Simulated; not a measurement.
Zinc-blende MgTe (metastable phase) was calculated with G0W0@HSE06 (hard PAW, contour deformation).

The cell has the measured lattice parameters. Conventional cell: a = 6.4200 Å, b = 6.4200 Å, c = 6.4200 Å, α = 90.00°, β = 90.00°, γ = 90.00°.

The quasiparticle gap at Γ at a fixed k mesh 2×2×2:

```
response cutoff           value (eV)
------------------------  ----------
150 eV, 507 empty bands        4.025
200 eV, 781 empty bands        4.046
250 eV, 1091 empty bands       4.057
300 eV, 1434 empty bands       4.065
```

Problem. Taking the value to converge with the response cutoff E as E^(−3/2), extrapolate from the last two rows.

Solution. With y = y∞ + c/w and weights w = 3953 and 5196 for the last two rows, y∞ = (w2 y2 − w1 y1)/(w2 − w1) = (5196 × 4.065 − 3953 × 4.057)/1243 = 4.090 eV, which lies 0.025 beyond the last row. Successive pairs of rows give 4.085, 4.085, 4.090. The limit also hangs on the law assumed, so its last digits aren't firm.

The other settings are not extrapolated, so this is the limit in one setting alone.

Spin–orbit coupling is not included; with these elements it can move the gap by several tenths of an eV or more.

Note: GW on a hybrid start was not checked against another program.
